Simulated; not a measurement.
Geometry (Å), basis def2-TZVPD:
```xyz
2

Be     0.00000     0.00000    -0.26443
H      0.00000     0.00000     1.05772
```

Output of a run of the program:

```
Functional definition: PBE-QIDH
integrals: 0.00 GiB planned
253 factors; integrals over basis functions are off by at most 7.5e-4 eV
mean field: 0.05 GiB planned
mean field evaluation 1: about -405.2490 eV, gradient 9.5e0 eV
mean field evaluation 2: about -405.2496 eV, gradient 9.5e0 eV
mean field evaluation 4: about -405.4709 eV, gradient 2.4e-1 eV
mean field evaluation 8: about -405.4715 eV, gradient 4.5e-3 eV
mean field -405.47148110 eV, -14.9008020919 hartree, gradient 1.5e-6 eV, S^2 0.000000; 0 other end points of the search recorded, 0 dependent functions left out
1 core orbitals not correlated
reference -405.47148765 eV, -14.9008023325 hartree; 1, 1 occupied and 29, 29 virtual orbitals, 253 factors
second order -0.79388575 eV of doubles, -0.00000000 eV of singles
Total energy: -405.73611623 eV, -14.9105272536 hartree
```

Write an input that produces this run.

This is not unique; one that fits is 
Input:
```yaml
crystal:
  periodic: [false, false, false]
  atoms:
    - {symbol: Be, position_ang: [-0.00000000, -0.00000000, -0.26442914]}
    - {symbol: H, position_ang: [0.00000000, 0.00000000, 1.05771656]}
basis:
  gaussian:
    orbitals: def2-TZVPD
hamiltonian:
  xc: {name: PBE-QIDH}
total_charge: 1
magnetization: {spin_polarized: false}
correlation: {electrons: outside_noble_gas}
```
